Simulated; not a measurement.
A run for the program: R-r2SCAN/def2-TZVPPD on NH3 (SMILES N). Files ending in .json are basis or fitting sets from the Basis Set Exchange.

Input:
```yaml
crystal:
  periodic: [false, false, false]
  atoms:
    - {symbol: N, position_ang: [-0.05692453, 0.16448424, 0.15110072]}
    - {symbol: H, position_ang: [-0.80001703, -0.01164983, -0.51524116]}
    - {symbol: H, position_ang: [0.81461238, 0.16826625, -0.36619049]}
    - {symbol: H, position_ang: [-0.02845037, -0.62286542, 0.79312355]}
basis:
  gaussian:
    orbitals: def2-TZVPPD.json
hamiltonian:
  xc: {name: r2SCAN}
scf: {lower_state_search: off}
```

The head of its log:

```
WARN dft: RAYON_NUM_THREADS=1 ignored (pool sized by the plan → 1); use --threads N
Functional definition: r2SCAN
these checks for a lower state are left out or cut short: stability, starts, cluster_reference, orbital_swaps, neighbouring_geometries, increment
integrals: 0.01 GiB planned
356 factors; their error is unknown
mean field: 0.16 GiB planned
mean field evaluation 1: about -1532.0047 eV, gradient 6.1e1 eV
mean field evaluation 2: about -1519.4983 eV, gradient 9.1e1 eV
```

Task: What total energy does the run end on?

Result: -56.5498 hartree.
